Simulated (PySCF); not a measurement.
Compounds:
1. `CC(=O)c1ccpcn1`, C₆H₆NOP
2. `CN=[PH3]`, CH₆NP
3. SMILES C1CC[C@H]2CC[C@@H](O)C[C@H]21, C₉H₁₆O
4. `CO[C@H]1CC[C@H](OC)CC1`, C₈H₁₆O₂
5. `[SiH]1([SiH](O)O)CC1`, C₂H₈O₂Si₂
6. SMILES C#C[Si@](N)(P)C1CC1, C₅H₁₀NPSi

Non-relativistic, no solvent, one averaged value for each set of equivalent atoms, a single conformation. Geometry: GFN2-xTB; GIAO PBE0/pcSseg-1 shieldings; PySCF 2.14.0 with density-fitted response routines.

Referencing at the same level of theory: TMS for ¹H and ¹³C. Shifts are as computed. Against solution values, carbons near 30 ppm lie about +3 ppm off and those near 130 ppm about +5 ppm. Of 1211 compounds with measured shifts, 218 miss one by over three times the rms of a fit or turn the order of signals round; such compounds aren't used in these exercises. OH and NH positions are gas-phase values without hydrogen bonding to other molecules.

Q: Which show a ¹³C signal above 185 ppm?

A: 1 (207.5, 190.1: ketone carbonyl carbon, aromatic CH next to a ring nitrogen).

Q: Which show a ¹³C signal between 160 and 185 ppm?

A: 1 (177.6: aromatic CH).

Q: Which show a ¹³C signal below 10 ppm?

A: 5 (-6.0: three-membered-ring carbon); 6 (4.0, 3.7, 2.6: three-membered-ring carbon).

Q: Which give exactly 5 ¹³C signals?

A: 6 (δ 101.1, 94.3, 4.0, 3.7, 2.6).

Time and hardware: 6 timed runs behind this (PBE0/pcSseg-1 NMR shielding; inputs of 9 to 26 atoms) took 8.4 s to 2.9 min of wall time each (median 50 s), on one thread of various Arm Neoverse and Intel Xeon processors (where recorded). Some hosts were shared with other jobs.
